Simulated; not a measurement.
Reaction (substitution at a C–C bond): `CCCC(C)(C)C` + CH₃NH₂ → `CCCNC` + `CC(C)C`

Computed with an electronic-structure code on PBE0-D4/def2-TZVP structures; ΔE is electronic, products minus reactants. CCSD(T)/CBS is the MP2 limit (def2-TZVPP, def2-QZVPP) plus CCSD(T) − MP2 in def2-TZVPP, frozen cores. Functionals use def2-TZVPP. B3LYP here is the variant with VWN-RPA as its local correlation; programs differ in this. HSE06 is defined as in plane-wave codes. Each species was taken in one conformer, which may not be the lowest.

```csv
level,ΔE (kJ/mol),difference from CCSD(T)/CBS
LDA (SPW92),20.8,-8.0
BLYP-D4,17.2,-11.6
revPBE,9.7,-19.1
B3LYP,10.3,-18.5
r2SCANh,20.4,-8.4
HSE06,16.1,-12.7
BHLYP,12.9,-15.9
LC-ωPBE,18.8,-10.0
HF/def2-SVP,3.4,-25.4
MP2/def2-SVP,23.4,-5.4
CCSD/def2-SVP,17.4,-11.4
CCSD/def2-TZVPP,25.2,-3.6
MP2/def2-QZVPP,32.7,3.9
SCS-MP2/def2-QZVPP,27.6,-1.2
HF/CBS(def2),9.7,-19.1
CCSD/CBS(def2),26.5,-2.3
CCSD(T)/CBS,28.8,0
```

Largest T1 diagnostic among the species: 0.009.

At CCSD(T), def2-SVP lies −9.5 kJ/mol from the extrapolated value and def2-TZVPP −1.3 kJ/mol. The D4 term adds +8.1 kJ/mol with B3LYP and +4.9 kJ/mol with PBE0; it sums over pairs of atoms, weighted by their polarisabilities, and B3LYP, whose exchange is more repulsive, gets the larger term. In def2-TZVPP, CCSD(T) changes the Hartree–Fock value by +18.2 kJ/mol (the triples alone add +2.4 kJ/mol) and MP2 changes it by +22.5 kJ/mol.

CCSD(T)/CBS has its own doubt, a few kJ/mol and more with outer-core shells, so smaller differences from it don't rank the levels.

Wall times of runs on species here (7 to 23 atoms): BLYP-D4/def2-TZVPP single point (4 runs), 0.9 to 4.3 s each on 2 to 4 threads, plus one NVIDIA H100 GPU for one of the runs; PBE0-D4/def2-TZVP vibrational analysis (3 runs), 25 s to 2.6 min each on 2 to 4 threads. They ran on Intel Xeon 6975P-C or Intel Xeon Platinum 8581C (where recorded). Some hosts and some GPUs were shared, and the program was a development build.
